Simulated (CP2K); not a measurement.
# GFN1-xTB run of CH3 (methyl radical)

Aim: the vertical doublet–quartet gap of CH3 (methyl radical) at GFN1-xTB, from 2 runs. 

The calculation is run with CP2K 2026.2.

1 further run of the same task is left out (set aside as unsound or not needed).

## (1) Starting point

The species is CH3 (4 atoms), meant as a doublet with charge 0. SMILES: `[CH3]`. The coordinates come from a PBE0-D4/def2-TZVP relaxation.

Bond lengths: C1–H2 1.080 Å, C1–H3 1.080 Å, C1–H4 1.080 Å. Angles: H2–C1–H3 120.0°, H2–C1–H4 120.0°, H3–C1–H4 120.0°.

## (2) A single-point energy at GFN1-xTB

mol.inp reads:

```
&GLOBAL
  PROJECT mol
  RUN_TYPE ENERGY
  PRINT_LEVEL MEDIUM
&END GLOBAL

&FORCE_EVAL
  METHOD QS
  &DFT
    MULTIPLICITY 2
    UNRESTRICTED_KOHN_SHAM T
    &QS
      METHOD XTB
      EPS_DEFAULT 1.0E-10
      &XTB
        GFN_TYPE 1
        CHECK_ATOMIC_CHARGES F
      &END XTB
    &END QS
    &POISSON
      PERIODIC NONE
      POISSON_SOLVER ANALYTIC
    &END POISSON
    &SCF
      SCF_GUESS ATOMIC
      EPS_SCF 1.0E-06
      MAX_SCF 40
      &OT
        MINIMIZER DIIS
        PRECONDITIONER FULL_SINGLE_INVERSE
      &END OT
      &OUTER_SCF
        EPS_SCF 1.0E-06
        MAX_SCF 5
      &END OUTER_SCF
    &END SCF
    &PRINT
      &MOMENTS
        PERIODIC F
        REFERENCE COM
        MAX_MOMENT 1
      &END MOMENTS
      &MO_CUBES
        NLUMO 1
        NHOMO -1
        WRITE_CUBE F
      &END MO_CUBES
      &HIRSHFELD OFF
      &END HIRSHFELD
    &END PRINT
  &END DFT
  &SUBSYS
    &CELL
      ABC 11.7 11.6 11.2
      PERIODIC NONE
    &END CELL
    &COORD
      C      0.000000     0.000000     0.000000
      H      0.091200     0.901900     0.587200
      H     -0.883200    -0.167600    -0.598700
      H      0.792000    -0.734300     0.011400
    &END COORD
    &TOPOLOGY
      &CENTER_COORDINATES
      &END CENTER_COORDINATES
    &END TOPOLOGY
  &END SUBSYS
&END FORCE_EVAL
```

Launch:

```console
$ OMP_NUM_THREADS=1 cp2k.psmp mol.inp > mol.out
```

The program printed:

```text
CP2K| version string:                                       CP2K version 2026.2
[...]
 GLOBAL| Method name                                                        CP2K
[...]
 GLOBAL| Run type                                                         ENERGY
[...]
                             - Atoms:                                          4
[...]
                             - Spherical basis functions:                     10
[...]
 Number of electrons:                                                          4
[...]
     1 OT DIIS     0.80E-01    0.0     0.00281720        -3.6313675943 -3.63E+00
[...]
     9 OT DIIS     0.80E-01    0.0     0.00000038        -3.6314566873 -5.43E-11
  *** SCF run converged in     9 steps ***
[...]
 TB_DIPOLE| Moment [Debye]          0.00000733       0.00001085      -0.00000828
 TB_DIPOLE| Derivative [a.u.]       0.00000000       0.00000000       0.00000000
[...]
 ENERGY| Total FORCE_EVAL ( QS ) energy [hartree]             -3.631456687324210
[...]
```

Wall time 0.32 s (1 thread of Arm Neoverse V2, shared host).

## (3) The quartet, same level

molecule.inp reads:

```
&GLOBAL
  PROJECT_NAME molecule
  RUN_TYPE ENERGY
  PRINT_LEVEL MEDIUM
&END GLOBAL
&FORCE_EVAL
  METHOD QUICKSTEP
  &DFT
    CHARGE 0
    MULTIPLICITY 4
    LSD T
    &QS
      METHOD XTB
      EPS_DEFAULT 1.0E-10
      &XTB
        GFN_TYPE 1
        CHECK_ATOMIC_CHARGES F
      &END XTB
    &END QS
    &POISSON
      PERIODIC NONE
      POISSON_SOLVER ANALYTIC
    &END POISSON
    ! self-consistent field
    &SCF
      SCF_GUESS ATOMIC
      EPS_SCF 1.0E-06
      MAX_SCF 40
      &OT ON
        MINIMIZER DIIS
        PRECONDITIONER FULL_SINGLE_INVERSE
      &END OT
      &OUTER_SCF
        EPS_SCF 1.0E-06
        MAX_SCF 5
      &END OUTER_SCF
    &END SCF
    &PRINT
      &MOMENTS
        PERIODIC F
        REFERENCE COM
        MAX_MOMENT 1
      &END MOMENTS
      &MO_CUBES
        NLUMO 1
        NHOMO -1
        WRITE_CUBE F
      &END MO_CUBES
      &HIRSHFELD OFF
      &END HIRSHFELD
    &END PRINT
  &END DFT
  &SUBSYS
    ! box in angstrom
    &CELL
      ABC [angstrom] 11.7 11.6 11.2
      PERIODIC NONE
    &END CELL
    &COORD
      C      0.000000     0.000000     0.000000
      H      0.091200     0.901900     0.587200
      H     -0.883200    -0.167600    -0.598700
      H      0.792000    -0.734300     0.011400
    &END COORD
    &TOPOLOGY
      &CENTER_COORDINATES
      &END CENTER_COORDINATES
    &END TOPOLOGY
  &END SUBSYS
&END FORCE_EVAL
```

Launch:

```console
$ OMP_NUM_THREADS=1 cp2k.psmp -i molecule.inp > molecule.out 2>&1
```

The program printed:

```text
CP2K| version string:                                       CP2K version 2026.2
[...]
 GLOBAL| Method name                                                        CP2K
[...]
 GLOBAL| Run type                                                         ENERGY
[...]
                             - Atoms:                                          4
[...]
                             - Spherical basis functions:                     10
[...]
 Number of electrons:                                                          5
[...]
     1 OT DIIS     0.80E-01    0.0     0.03277564        -3.2244757528 -3.22E+00
[...]
    27 OT DIIS     0.80E-01    0.0     0.00000065        -3.2304396811 -4.62E-12
  *** SCF run converged in    27 steps ***
[...]
 TB_DIPOLE| Moment [Debye]         -0.24552264      -0.04706546      -0.16668207
 TB_DIPOLE| Derivative [a.u.]       0.00000000       0.00000000       0.00000000
[...]
 ENERGY| Total FORCE_EVAL ( QS ) energy [hartree]             -3.230439681136934
[...]
```

It took 0.56 s on 1 thread of Arm Neoverse V2, shared host.

## (4) What came out

At GFN1-xTB:

```
                                          quantity         value
                             doublet: total energy   -3.63146 Eh
doublet: dipole moment (from atomic charges alone)        0.00 D
       doublet: HOMO energy (highest over α and β)      -9.90 eV
                        doublet: dispersion energy  -0.85 kJ/mol
                             quartet: total energy   -3.23044 Eh
quartet: dipole moment (from atomic charges alone)        0.30 D
       quartet: HOMO energy (highest over α and β)      -3.70 eV
                        quartet: dispersion energy  -0.85 kJ/mol
  vertical energy of the quartet above the doublet     10.912 eV
```

What this shows: The method runs without spin polarisation, so open shells lack the exchange term that lowers high spin: such gaps come out too high and can have the wrong sign. At this shape the quartet lies 10.91 eV (252 kcal/mol) above the doublet. The dipole (quartet) comes from point charges on the atoms alone, without atomic dipoles, so it is partial.
